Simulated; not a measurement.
System: CN (charge 0, doublet). 
Coordinates optimised at B3LYP-D3(BJ)/def2-TZVP:
SMILES: [N][C]
```xyz
2

C      0.0000     0.0000    -0.6258
N      0.0000     0.0000     0.5364
```
Charge 0, spin multiplicity 2.

Quantity: vertical electron affinity (to the singlet state of charge -1; a negative value means that the extra electron is unbound and the number depends on the basis; each state is the SCF solution reached for its spin; the UHF <S^2> is 1.12 for the doublet (pure: 0.75); for the doublet T1 is 0.086), in eV. Correlated levels leave the core frozen unless marked. Open shells are spin-unrestricted. Spin-orbit coupling is left out. No relativistic terms. Anions need diffuse functions: aug- sets have them; def2-D sets add few. CBS marks a two-point X^-3 extrapolation of the correlation energy; Hartree-Fock from the larger set.

```
level                                 program  vertical electron affinity (eV)  minus last row
------------------------------------  -------  -------------------------------  --------------
PBE/def2-TZVPD                        unnamed                             3.70           -0.22
r2SCAN/def2-TZVPD                     unnamed                             3.74           -0.18
B3LYP/def2-TZVPD                      unnamed                             4.00            0.08
BHLYP/def2-TZVPD                      unnamed                             4.01            0.09
CAM-B3LYP/def2-TZVPD                  unnamed                             4.14            0.22
wB97X-V/def2-TZVPD                    unnamed                             4.09            0.17
CCSD/def2-SVPD                        unnamed                             3.49           -0.43
CCSD/def2-TZVPPD                      unnamed                             3.77           -0.15
CCSD/def2-QZVPPD                      unnamed                             3.84           -0.08
CCSD/CBS(aug-cc-pVTZ,aug-cc-pVQZ)     unnamed                             3.90           -0.02
CCSD(T)/def2-TZVPPD                   unnamed                             3.78           -0.14
CCSD(T)/aug-cc-pVQZ                   unnamed                             3.89           -0.03
CCSD(T)/def2-QZVPPD                   unnamed                             3.86           -0.06
CCSD(T)/CBS(def2-TZVPPD,def2-QZVPPD)  unnamed                             3.91           -0.01
CCSD(T)/CBS(aug-cc-pVTZ,aug-cc-pVQZ)  unnamed                             3.92            0.00
```
